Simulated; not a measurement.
# CH4BCl: composite energy at a relaxed geometry in Python

The task is a composite energy at a relaxed geometry, for CH4BCl. SMILES: BCCl.

Program: an electronic-structure code, driven from Python. The levels of theory stand in the script. These are calculated values, not measurements.

### 1 Starting point

Bond lengths: B1–C2 1.538 Å, C2–Cl3 1.768 Å, B1–H4 1.126 Å, B1–H5 1.237 Å, C2–H6 1.099 Å, C2–H7 1.101 Å. Angles: B1–C2–Cl3 110.4°, B1–C2–H6 107.9°, B1–C2–H7 111.5°, Cl3–C2–H6 109.3°, Cl3–C2–H7 108.6°, H6–C2–H7 109.2°, C2–B1–H4 122.2°, C2–B1–H5 121.4°, H4–B1–H5 116.4°.

No structure file is read: the coordinates are typed or built in the script.

### 2 The code

Input file ch4bcl.py:

```python
"""Relax CH4BCl cheaply, then refine its energy."""

import itertools

import dft as az
from ase.data import atomic_numbers, covalent_radii
import numpy as np

GEOMETRY = """
B    -0.65750   -0.05400   -0.61140
C     0.44620   -0.14870    0.45590
Cl    1.28020    1.40220    0.61740
H    -1.31370   -0.93020   -0.87570
H    -0.89350    1.00700   -1.20150
H     1.16430   -0.91450    0.13190
H     0.03530   -0.42970    1.43760
"""

geometry = az.Crystal.molecule()
for line in GEOMETRY.strip().splitlines():
    symbol, *xyz = line.split()
    geometry = geometry.atom(symbol, [float(v) for v in xyz])

model = (
    geometry.calculation()
    .basis(gaussian="def2-SVP")
    .functional("r2SCAN")
)
symbols = [site.symbol for site in geometry.cartesian_sites]
start = np.array([site.position_ang for site in geometry.cartesian_sites], dtype=float)
report = model.relax(force_tolerance=0.01).run(threads=1).report
end = np.array(report["positions_ang"])
# pairs closer than 1.2 times the sum of covalent radii, before or after
radius = [covalent_radii[atomic_numbers[s]] for s in symbols]
span = lambda where, i, j: np.linalg.norm(where[i] - where[j])
bonded = [(i, j) for i, j in itertools.combinations(range(len(symbols)), 2) if min(span(start, i, j), span(end, i, j)) < 1.2 * (radius[i] + radius[j])]
print("pair        before    after (A)")
for i, j in bonded:
    print(f"{symbols[i]}{i}-{symbols[j]}{j}".ljust(10), f"{span(start, i, j):8.4f} {span(end, i, j):8.4f}")

minimum = az.Crystal.molecule()
for symbol, place in zip(symbols, end):
    minimum = minimum.atom(symbol, place.tolist())
at_minimum = minimum.calculation()
# MP2 extrapolated to the basis limit, plus the small-basis difference CCSD(T) - MP2
level = lambda method, basis: at_minimum.basis(gaussian=basis).correlation(method).run(threads=1).report
small, large, cluster = level("mp2", "cc-pVDZ"), level("mp2", "cc-pVTZ"), level("ccsd_t", "cc-pVDZ")
corr = lambda each: (each["free_energy_ev"] - each["reference_energy_ev"]) / 27.211386246
mp2_limit = (27 * corr(large) - 8 * corr(small)) / 19
pieces = {"HF / cc-pVTZ": large["reference_energy_ev"] / 27.211386246, "MP2 correlation, DZ-TZ limit": mp2_limit, "CCSD(T) - MP2 / cc-pVDZ": corr(cluster) - corr(small)}
for name, value in pieces.items():
    print(f"{name:32s} {value:14.6f} Ha")
print(f"{'sum':32s} {sum(pieces.values()):14.6f} Ha")
print("T1 diagnostic", round(cluster["correlation"]["coupled_cluster"]["t1_diagnostic"], 4))
```

### 3 What the engine is handed

The package turns the script's settings into the engine's input (first run):

```yaml
crystal:
  periodic: [false, false, false]
  atoms:
    - { symbol: B, position_ang: [-0.6575, -0.054, -0.6114] }
    - { symbol: C, position_ang: [0.4462, -0.1487, 0.4559] }
    - { symbol: Cl, position_ang: [1.2802, 1.4022, 0.6174] }
    - { symbol: H, position_ang: [-1.3137, -0.9302, -0.8757] }
    - { symbol: H, position_ang: [-0.8935, 1.007, -1.2015] }
    - { symbol: H, position_ang: [1.1643, -0.9145, 0.1319] }
    - { symbol: H, position_ang: [0.0353, -0.4297, 1.4376] }
basis:
  gaussian:
    orbitals: def2-SVP
hamiltonian:
  xc: r2scan
relax:
  f_tol: 0.01
```

### 4 Launch

Launch:

```
$ python ch4bcl.py
```

Log:

```text
pair        before    after (A)
B0-C1        1.5383   1.5534
B0-H3        1.1261   1.2101
B0-H4        1.2368   1.2043
C1-Cl2       1.7683   1.8021
C1-H5        1.0987   1.1058
C1-H6        1.1007   1.1056
HF / cc-pVTZ                        -524.399899 Ha
MP2 correlation, DZ-TZ limit          -0.507851 Ha
CCSD(T) - MP2 / cc-pVDZ               -0.052813 Ha
sum                                 -524.960562 Ha
T1 diagnostic 0.0087
```

Run time: 27 s. Hardware: 1 thread of Arm Neoverse V1, shared host; peak memory 0.31 GiB.

### 5 Path of the relaxation of run 0

Relaxation path:

| step | E - E(step 1) (eV) | largest force component (eV/Å) |
| --- | --- | --- |
| 1 | 0.0000 | 2.3151 |
| 2 | -0.1710 | 0.7907 |
| 3 | -0.1873 | 0.2991 |
| 4 | -0.1960 | 0.0486 |
| 5 | -0.1965 | 0.0131 |
| 6 | -0.1965 | 0.0148 |
| 7 | -0.1965 | 0.0018 |

Step 1 is the start.

Before: Bond lengths: B1–C2 1.538 Å, C2–Cl3 1.768 Å, B1–H4 1.126 Å, B1–H5 1.237 Å, C2–H6 1.099 Å, C2–H7 1.101 Å. Angles: B1–C2–Cl3 110.4°, B1–C2–H6 107.9°, B1–C2–H7 111.5°, Cl3–C2–H6 109.3°, Cl3–C2–H7 108.6°, H6–C2–H7 109.2°, C2–B1–H4 122.2°, C2–B1–H5 121.4°, H4–B1–H5 116.4°.

After: Bond lengths: B1–C2 1.553 Å, C2–Cl3 1.802 Å, B1–H4 1.210 Å, B1–H5 1.204 Å, C2–H6 1.106 Å, C2–H7 1.106 Å. Angles: B1–C2–Cl3 117.1°, B1–C2–H6 109.3°, B1–C2–H7 109.4°, Cl3–C2–H6 107.9°, Cl3–C2–H7 107.9°, H6–C2–H7 104.6°, C2–B1–H4 116.6°, C2–B1–H5 123.3°, H4–B1–H5 120.2°.

Run 0 is this relaxation; the runs after it count from 1.

### 6 Run by run

One row for each of the 3 runs:

```csv
run,basis,method,energy (eV),iterations in all,CPU time (s)
1,cc-pVDZ,mp2,-14278.5036,10,0.5
2,cc-pVTZ,mp2,-14282.2735,11,1.9
3,cc-pVDZ,ccsd_t,-14279.9407,15,1.6
```

### 7 Outcome

| quantity | value |
| --- | --- |
| T1 diagnostic | 0.0087 |
| composite energy | -524.960562 Ha |
| runs compared | 3 |

**Reading.** All 3 runs converged (10 to 15 cycles). A T1 diagnostic under about 0.02 supports a single-reference treatment, as here. Run 0: The relaxation took 6 moves; the largest shift is 0.162 Å, of atom 3 (Cl). The sum leaves out core correlation, relativity, the Hartree-Fock basis error and zero-point energy; a DZ-TZ extrapolation is rough. Inner cores stay frozen, so this is valence correlation. For Al to Cl the sets with a tight d function, cc-pV(X+d)Z, are usual. An extrapolation from small basis sets is rough.
